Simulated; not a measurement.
# Molecular dynamics of ClH$_{4}$NSi

The input (input.yaml):

```yaml
crystal:
  periodic: [false, false, false]
  atoms:
    - { symbol: Si, position_ang: [-0.309744, 0.226685, 0.58484] }
    - { symbol: "N", position_ang: [0.526488, 0.934503, 1.881669] }
    - { symbol: H, position_ang: [0.094165, 1.461095, 2.67854] }
    - { symbol: H, position_ang: [1.456474, 0.72508, 2.254224] }
    - { symbol: H, position_ang: [0.389511, -0.687788, -0.420268] }
    - { symbol: Cl, position_ang: [-1.446532, 1.598257, -0.4691] }
    - { symbol: H, position_ang: [-1.343267, -0.731201, 1.041441] }
basis:
  gaussian: { orbitals: def2-SVP }
hamiltonian:
  xc: b3lyp
md:
  timestep: 0.5
  n_steps: 250
  ensemble: nve
  temperature: 2000.0
  initial_velocities: maxwell_boltzmann
  seed: 814500
  masses: [{ species: H, mass: 2.014 }]
```

Launched with:

```bash
$ dft run input.yaml --threads 1 --pin off --max-ram 2048MiB --backend cpu --events-out ev --progress --plain --runs-dir out
```

It goes on from the last frame of an earlier run, with new velocities.

Output, in part (one step line in 5, the closing report, with atoms numbered from 0):

```
md step     0: t =     0.00 fs  T =  2000.0 K  F+E_penalty+E_count = -21950.40523890 eV  E_kin = 1.292600 eV  conserved = -21949.11263891 eV  (25 SCF iters)
md step     5: t =     2.50 fs  T =  1845.7 K  F+E_penalty+E_count = -21950.30488625 eV  E_kin = 1.192903 eV  conserved = -21949.11198310 eV  (25 SCF iters)
md step    10: t =     5.00 fs  T =  1390.3 K  F+E_penalty+E_count = -21950.00997854 eV  E_kin = 0.898527 eV  conserved = -21949.11145172 eV  (24 SCF iters)
md step    15: t =     7.50 fs  T =   899.0 K  F+E_penalty+E_count = -21949.69225614 eV  E_kin = 0.580992 eV  conserved = -21949.11126418 eV  (25 SCF iters)
md step    20: t =    10.00 fs  T =   568.3 K  F+E_penalty+E_count = -21949.47783663 eV  E_kin = 0.367323 eV  conserved = -21949.11051329 eV  (26 SCF iters)
md step    25: t =    12.50 fs  T =   692.6 K  F+E_penalty+E_count = -21949.55908234 eV  E_kin = 0.447610 eV  conserved = -21949.11147236 eV  (26 SCF iters)
md step    30: t =    15.00 fs  T =   889.6 K  F+E_penalty+E_count = -21949.68580970 eV  E_kin = 0.574919 eV  conserved = -21949.11089026 eV  (24 SCF iters)
md step    35: t =    17.50 fs  T =  1301.6 K  F+E_penalty+E_count = -21949.95311764 eV  E_kin = 0.841255 eV  conserved = -21949.11186295 eV  (25 SCF iters)
md step    40: t =    20.00 fs  T =  1535.7 K  F+E_penalty+E_count = -21950.10440067 eV  E_kin = 0.992547 eV  conserved = -21949.11185373 eV  (25 SCF iters)
md step    45: t =    22.50 fs  T =  1569.4 K  F+E_penalty+E_count = -21950.12563426 eV  E_kin = 1.014280 eV  conserved = -21949.11135406 eV  (24 SCF iters)
md step    50: t =    25.00 fs  T =  1622.1 K  F+E_penalty+E_count = -21950.16055659 eV  E_kin = 1.048387 eV  conserved = -21949.11216949 eV  (24 SCF iters)
md step    55: t =    27.50 fs  T =  1361.7 K  F+E_penalty+E_count = -21949.99176145 eV  E_kin = 0.880053 eV  conserved = -21949.11170848 eV  (25 SCF iters)
md step    60: t =    30.00 fs  T =  1085.3 K  F+E_penalty+E_count = -21949.81275114 eV  E_kin = 0.701421 eV  conserved = -21949.11133010 eV  (24 SCF iters)
md step    65: t =    32.50 fs  T =   935.5 K  F+E_penalty+E_count = -21949.71654474 eV  E_kin = 0.604603 eV  conserved = -21949.11194165 eV  (24 SCF iters)
md step    70: t =    35.00 fs  T =   737.4 K  F+E_penalty+E_count = -21949.58743495 eV  E_kin = 0.476611 eV  conserved = -21949.11082445 eV  (25 SCF iters)
md step    75: t =    37.50 fs  T =   901.4 K  F+E_penalty+E_count = -21949.69426532 eV  E_kin = 0.582563 eV  conserved = -21949.11170238 eV  (26 SCF iters)
md step    80: t =    40.00 fs  T =  1152.3 K  F+E_penalty+E_count = -21949.85573589 eV  E_kin = 0.744731 eV  conserved = -21949.11100532 eV  (26 SCF iters)
md step    85: t =    42.50 fs  T =  1688.7 K  F+E_penalty+E_count = -21950.20347851 eV  E_kin = 1.091435 eV  conserved = -21949.11204350 eV  (25 SCF iters)
md step    90: t =    45.00 fs  T =  2037.2 K  F+E_penalty+E_count = -21950.42886673 eV  E_kin = 1.316628 eV  conserved = -21949.11223869 eV  (24 SCF iters)
md step    95: t =    47.50 fs  T =  1958.7 K  F+E_penalty+E_count = -21950.37791884 eV  E_kin = 1.265908 eV  conserved = -21949.11201105 eV  (24 SCF iters)
md step   100: t =    50.00 fs  T =  1579.7 K  F+E_penalty+E_count = -21950.13299580 eV  E_kin = 1.020972 eV  conserved = -21949.11202420 eV  (24 SCF iters)
md step   105: t =    52.50 fs  T =  1004.3 K  F+E_penalty+E_count = -21949.76004149 eV  E_kin = 0.649083 eV  conserved = -21949.11095815 eV  (26 SCF iters)
md step   110: t =    55.00 fs  T =   762.0 K  F+E_penalty+E_count = -21949.60382677 eV  E_kin = 0.492478 eV  conserved = -21949.11134862 eV  (25 SCF iters)
md step   115: t =    57.50 fs  T =   706.5 K  F+E_penalty+E_count = -21949.56806363 eV  E_kin = 0.456579 eV  conserved = -21949.11148496 eV  (25 SCF iters)
md step   120: t =    60.00 fs  T =   872.7 K  F+E_penalty+E_count = -21949.67466478 eV  E_kin = 0.564044 eV  conserved = -21949.11062079 eV  (25 SCF iters)
md step   125: t =    62.50 fs  T =  1490.2 K  F+E_penalty+E_count = -21950.07576703 eV  E_kin = 0.963111 eV  conserved = -21949.11265629 eV  (25 SCF iters)
md step   130: t =    65.00 fs  T =  1676.9 K  F+E_penalty+E_count = -21950.19584503 eV  E_kin = 1.083764 eV  conserved = -21949.11208055 eV  (24 SCF iters)
md step   135: t =    67.50 fs  T =  1662.6 K  F+E_penalty+E_count = -21950.18593334 eV  E_kin = 1.074541 eV  conserved = -21949.11139196 eV  (24 SCF iters)
md step   140: t =    70.00 fs  T =  1686.6 K  F+E_penalty+E_count = -21950.20248408 eV  E_kin = 1.090056 eV  conserved = -21949.11242768 eV  (24 SCF iters)
md step   145: t =    72.50 fs  T =  1490.1 K  F+E_penalty+E_count = -21950.07394813 eV  E_kin = 0.963061 eV  conserved = -21949.11088700 eV  (25 SCF iters)
md step   150: t =    75.00 fs  T =  1498.2 K  F+E_penalty+E_count = -21950.08077620 eV  E_kin = 0.968259 eV  conserved = -21949.11251685 eV  (25 SCF iters)
md step   155: t =    77.50 fs  T =  1196.1 K  F+E_penalty+E_count = -21949.88437270 eV  E_kin = 0.773033 eV  conserved = -21949.11134008 eV  (25 SCF iters)
md step   160: t =    80.00 fs  T =  1090.5 K  F+E_penalty+E_count = -21949.81576277 eV  E_kin = 0.704818 eV  conserved = -21949.11094480 eV  (25 SCF iters)
md step   165: t =    82.50 fs  T =  1370.7 K  F+E_penalty+E_count = -21949.99790094 eV  E_kin = 0.885902 eV  conserved = -21949.11199870 eV  (25 SCF iters)
md step   170: t =    85.00 fs  T =  1602.1 K  F+E_penalty+E_count = -21950.14706592 eV  E_kin = 1.035460 eV  conserved = -21949.11160591 eV  (24 SCF iters)
md step   175: t =    87.50 fs  T =  1705.9 K  F+E_penalty+E_count = -21950.21502106 eV  E_kin = 1.102536 eV  conserved = -21949.11248525 eV  (25 SCF iters)
md step   180: t =    90.00 fs  T =  1391.7 K  F+E_penalty+E_count = -21950.01056131 eV  E_kin = 0.899475 eV  conserved = -21949.11108597 eV  (25 SCF iters)
md step   185: t =    92.50 fs  T =  1262.4 K  F+E_penalty+E_count = -21949.92668083 eV  E_kin = 0.815858 eV  conserved = -21949.11082271 eV  (25 SCF iters)
md step   190: t =    95.00 fs  T =  1434.1 K  F+E_penalty+E_count = -21950.03904393 eV  E_kin = 0.926854 eV  conserved = -21949.11219037 eV  (25 SCF iters)
md step   195: t =    97.50 fs  T =  1381.7 K  F+E_penalty+E_count = -21950.00415536 eV  E_kin = 0.892973 eV  conserved = -21949.11118231 eV  (25 SCF iters)
md step   200: t =   100.00 fs  T =  1353.5 K  F+E_penalty+E_count = -21949.98731050 eV  E_kin = 0.874746 eV  conserved = -21949.11256470 eV  (25 SCF iters)
md step   205: t =   102.50 fs  T =   950.0 K  F+E_penalty+E_count = -21949.72513721 eV  E_kin = 0.614014 eV  conserved = -21949.11112354 eV  (24 SCF iters)
md step   210: t =   105.00 fs  T =   745.6 K  F+E_penalty+E_count = -21949.59241726 eV  E_kin = 0.481895 eV  conserved = -21949.11052235 eV  (25 SCF iters)
md step   215: t =   107.50 fs  T =  1014.5 K  F+E_penalty+E_count = -21949.76802826 eV  E_kin = 0.655690 eV  conserved = -21949.11233861 eV  (25 SCF iters)
md step   220: t =   110.00 fs  T =   979.8 K  F+E_penalty+E_count = -21949.74438855 eV  E_kin = 0.633236 eV  conserved = -21949.11115264 eV  (25 SCF iters)
md step   225: t =   112.50 fs  T =  1088.1 K  F+E_penalty+E_count = -21949.81481056 eV  E_kin = 0.703232 eV  conserved = -21949.11157843 eV  (24 SCF iters)
md step   230: t =   115.00 fs  T =  1270.6 K  F+E_penalty+E_count = -21949.93276586 eV  E_kin = 0.821164 eV  conserved = -21949.11160197 eV  (24 SCF iters)
md step   235: t =   117.50 fs  T =  1465.0 K  F+E_penalty+E_count = -21950.05775078 eV  E_kin = 0.946855 eV  conserved = -21949.11089591 eV  (24 SCF iters)
md step   240: t =   120.00 fs  T =  1916.2 K  F+E_penalty+E_count = -21950.35098652 eV  E_kin = 1.238438 eV  conserved = -21949.11254882 eV  (24 SCF iters)
md step   245: t =   122.50 fs  T =  1959.8 K  F+E_penalty+E_count = -21950.37794008 eV  E_kin = 1.266588 eV  conserved = -21949.11135196 eV  (24 SCF iters)
md step   250: t =   125.00 fs  T =  1963.3 K  F+E_penalty+E_count = -21950.38122643 eV  E_kin = 1.268849 eV  conserved = -21949.11237738 eV  (26 SCF iters)
Total energy: -21950.38144504 eV, -806.6616396024 hartree
Atom 0 at    -0.337309     0.218978     0.640787 Å, force    -1.221872     0.543819    -1.104154 eV/Å
Atom 1 at     0.500747     0.885141     1.913493 Å, force    -0.315053    -0.988128     1.011054 eV/Å
Atom 2 at     0.268709     0.620646     2.871057 Å, force     0.335480     0.579458    -0.224312 eV/Å
Atom 3 at     1.106178     1.634307     1.714489 Å, force     1.163449     1.169320     0.446423 eV/Å
Atom 4 at     0.451641    -0.251585    -0.473723 Å, force     0.682920    -0.939149    -0.188766 eV/Å
Atom 5 at    -1.402452     1.581621    -0.514071 Å, force    -0.387497     0.799311    -0.258640 eV/Å
Atom 6 at    -1.442126    -0.492589     1.232181 Å, force    -0.257427    -1.164632     0.318394 eV/Å
Dipole moment:     0.361522    -0.145658     0.482436 e Å
```

All steps were run. The conserved energy stayed within 0.34 meV per atom of its start (net change 0.037 meV per atom), so the integration is sound. A run of 0.12 ps of so small a system gives no equilibrium averages.

The same pairs are bonded in the first frame and the last. Pairs count as bonded within 1.25 times the sum of covalent radii (0.12 Å more for H–H).

Last frame:

```xyz
7
Properties=species:S:1:pos:R:3
Si -0.337 0.219 0.641
N 0.501 0.885 1.913
H 0.269 0.621 2.871
H 1.106 1.634 1.714
H 0.452 -0.252 -0.474
Cl -1.403 1.582 -0.514
H -1.442 -0.493 1.232
```

Time of the run: 8.4 min on 1 thread of Arm Neoverse V1 (shared host), peak memory 0.12 GiB.
